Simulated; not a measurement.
in.yaml

```yaml
crystal:
  periodic: [false, false, false]
  atoms:
    - {symbol: Ge, position_ang: [0.000000, 0.000000, 0.000000]}
    - {symbol: H, position_ang: [0.000000, 0.000000, 1.434000]}
basis:
  gaussian: {orbitals: pcseg-2}
total_charge: 1
correlation: {method: sc_nevpt2, electrons: valence, active_space: {window: {electrons: 6, orbitals: 2}}}
```

```sh
$ dft run in.yaml --threads 1 --pin off --events-out ev --progress --plain --max-ram 2393MiB
```

Question: What does the program do with this input?

Answer: Stopped by an error. The input was made wrong on purpose (impossible active window), so the run isn't a sound calculation of what was asked.
```
370 factors; integrals over basis functions are off by at most 8.5e-4 eV
mean field evaluation 1: about -56480.4818 eV, gradient 9.2e0 eV
mean field evaluation 2: about -56480.4817 eV, gradient 9.2e0 eV
mean field evaluation 4: about -56480.7994 eV, gradient 8.4e-1 eV
mean field evaluation 8: about -56480.8013 eV, gradient 2.9e-4 eV
mean field -56480.80133551 eV, -2075.6311650178 hartree, gradient 1.6e-6 eV, S^2 0.000000; 0 other end points of the search recorded, 0 dependent functions left out
reference -56480.80133551 eV, -2075.6311650178 hartree; 16, 16 occupied and 41, 41 virtual orbitals, 370 factors
Error: 6 electrons in 2 orbitals form no window around the highest filled level of the reference
```

Cost: the run behind this (2 atoms in its input) lasted 0.39 s of wall time on one thread of Arm Neoverse V1. The host was shared, so the time is rough. The program was a development build.
